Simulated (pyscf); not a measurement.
Four-centre exchange: `[SeH2]` + `[AlH3]` -> `[SeH2]` + `[AlH3]`

Gas phase, singlet surface, charge 0. Bonds broken: Se1–H5, H2–Al4. Bonds formed: Se1–H2, Al4–H5. Optimised with ωB97X-D3(BJ)/def2-SVP in PySCF. Correlated levels are frozen-core, on RHF or UHF. ΔMP2 is the change of the MP2 total energy from the triple- to the quadruple-zeta basis.

Transition state (Å):

```xyz
7

Se     0.9464     0.9692     0.1092
H     -1.0572     0.7181     0.3005
H      0.1542     2.2015     0.3575
Al    -1.0222    -0.8954     0.0846
H      0.6703    -0.7423    -0.0806
H     -1.1817    -1.6557     1.4611
H     -1.4953    -1.2855    -1.3721
```

One imaginary mode, 1053i cm⁻¹; descent along it reached the two sides named, in the forms told below.

```json
[
 {"bond": "Se1–H5", "change": "breaks", "reactant side (Å)": "1.467", "saddle": "1.744", "product side": "3.2"},
 {"bond": "H2–Al4", "change": "breaks", "reactant side (Å)": "1.596", "saddle": "1.628", "product side": "3.2"},
 {"bond": "Se1–H2", "change": "forms", "reactant side (Å)": "3.2", "saddle": "2.028", "product side": "1.468"},
 {"bond": "Al4–H5", "change": "forms", "reactant side (Å)": "3.2", "saddle": "1.707", "product side": "1.595"}
]
```

Electronic energies relative to the separated reactants (eV):

```
level                             barrier  reaction energy  reverse barrier
--------------------------------  -------  ---------------  ---------------
ωB97X-D3(BJ)/def2-TZVP               1.83             0.00             1.83
PBE/def2-TZVP                        1.51             0.00             1.51
r²SCAN/def2-TZVP                     1.65             0.00             1.65
B3LYP-D3(BJ)/def2-TZVP               1.80             0.00             1.80
PBE0-D3(BJ)/def2-TZVP                1.69             0.00             1.69
M06-2X/def2-TZVP                     1.81             0.00             1.81
ωB97M-D3(BJ)/def2-TZVP               1.95             0.00             1.95
HF/def2-TZVP                         2.80             0.00             2.80
MP2/def2-QZVPP                       2.13             0.00             2.13
CCSD/def2-TZVPP                      2.13             0.00             2.13
CCSD(T)/def2-TZVPP                   1.99             0.00             1.99
CCSD(T)/def2-TZVPP + ΔMP2(QZVPP)     1.99             0.00             1.99
```

With CCSD(T)/def2-TZVPP + ΔMP2(QZVPP) energies and thermal terms (ideal gas, 1 atm, RRHO with modes under 100 cm⁻¹ raised to 100, one conformer, R ln 2 for chiral ones without a mode under 150 cm⁻¹), in eV:

```tsv
T (K)	ΔH‡	ΔG‡	ΔH	ΔG
298	2.00	2.39	0.00	0.00
600	2.01	2.78	0.00	0.00
900	2.03	3.17	0.00	0.00
1200	2.06	3.54	0.00	0.00
```

On the reactant side the descent ends in an adduct with a Al–Se contact, 0.75 eV under the separated species and 2.59 eV under the saddle at ωB97X-D3(BJ)/def2-TZVP. On the product side the descent ends in an adduct with a Al–Se contact (not fully relaxed), 0.73 eV under the separated species and 2.56 eV under the saddle at ωB97X-D3(BJ)/def2-TZVP. The same reactants have a lower exit, to H₂Al–SeH + H₂ (barrier +0.01 eV at ωB97M-D3(BJ)/def2-TZVP, against +1.95 eV here). One saddle was located; it need not be the lowest between these sides. The CCSD(T) − MP2 part came from the unnamed code, without density fitting, on the same reference. The frozen core leaves the outer d or s,p core shells of the metals and heavy elements correlated in the MP2 and CC values, and def2-TZVPP describes them poorly, which can shift differences by a few kcal/mol. Elements up to Kr have no core potential and no relativistic terms here.
